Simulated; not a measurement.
`C/C=C1\CS1` + H₂ → `C=C1CS1` + CH₄ at 700 K and 1 bar (hydrogenolysis of a C–C bond).

Calculated with an electronic-structure code (gas phase, PBE0-D4/def2-TZVP geometries, no zero-point term in ΔE). CCSD(T)/CBS adds triple-zeta CCSD(T) − MP2 to the extrapolated MP2 energy (def2 sets, frozen cores). This one scheme is used for every species.

```tsv
species	CCSD(T)/CBS energy (Eh)	H − E (kJ/mol)	S (J/(mol·K))
`C/C=C1\CS1`	-553.54201	300.5	423.2
H₂	-1.17544	46.8	155.3
`C=C1CS1`	-514.27785	208.9	361.7
CH₄	-40.46206	145.9	224.0
```

H − E and S are ideal-gas, rigid-rotor, harmonic terms from PBE0-D4/def2-TZVP. For small species the MP2-based limit differs from directly extrapolated CCSD(T) by up to some mEh (0.8 for H₂); such offsets cancel only in part. 1 Eh = 2625.50 kJ/mol, R = 8.31446 J/(mol·K).

Task: By hand: ΔE, ΔH, ΔS and ΔG.

Result: ΔE = (-514.27785) + (-40.46206) − (-553.54201) − (-1.17544) = -0.02246 Eh = -59.0 kJ/mol. Δ(H − E) = 208.9 + 145.9 − 300.5 − 46.8 = 7.5, so ΔH = -51.5 kJ/mol. ΔS = 361.7 + 224.0 − 423.2 − 155.3 = 7.2 J/(mol·K). ΔG = -51.5 − 700 × (7.2)/1000 = -56.5 kJ/mol.

Task: By hand: the equilibrium constant, and the temperature at which ΔG would vanish if ΔH and ΔS stayed fixed.

Result: log₁₀ K = −ΔG/(RT ln 10) = 4.2. ΔH and −TΔS have one sign here, so there is no such temperature.

The number of gas molecules stays the same, so ΔS is small and ΔH decides. A doubt of 5 kJ/mol in ΔE shifts log₁₀ K by 0.4 here. These are equilibria of isolated gas molecules and say nothing of rates. Largest T1 diagnostic: 0.012 (customary marks: 0.02 for closed shells, 0.045 for open ones).

Wall-clock times of runs on species here (2 to 11 atoms): PBE0-D4/def2-TZVP relaxation (4 runs), 0.15 to 25 s each; PBE0-D4/def2-TZVP vibrational analysis (4 runs), 0.15 s to 2.4 min each. They ran on 2 to 4 threads of Arm Neoverse V1 or Arm Neoverse V2 (where recorded). Some hosts were shared, so the times are rough. The program was a development build.
